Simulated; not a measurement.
The input, for the program:

```yaml
crystal:
  periodic: [false, false, false]
  atoms:
    - {symbol: C, position_ang: [0.000000, 0.000000, 0.054784]}
    - {symbol: H, position_ang: [0.000000, 0.683459, -0.895251]}
    - {symbol: H, position_ang: [0.000000, 0.000000, 1.137696]}
    - {symbol: H, position_ang: [0.000000, -0.683459, -0.895251]}
basis:
  gaussian: {orbitals: cc-pVDZ}
total_charge: 1
magnetization: {spin_polarized: false, initial_magnetization: 2}
correlation: {method: sc_nevpt2, electrons: valence}
```

```sh
$ dft run in.yaml --threads 1 --pin off --events-out ev --progress --plain --max-ram 2393MiB
```

Problem. One thing in this input was set wrong on purpose, beside settings that are merely unusual. What is the gravest fault, and what does the program do?

Solution. Method needs an active space. How the run ends: refused.
```
Error: this correlation method needs an active space: name one as the reference
```

Run time: the CCSD(T)/cc-pVDZ run behind this (4 atoms in its input) lasted 0.03 s of wall time on one thread of Arm Neoverse V1. The host was shared, and the program was a development build.
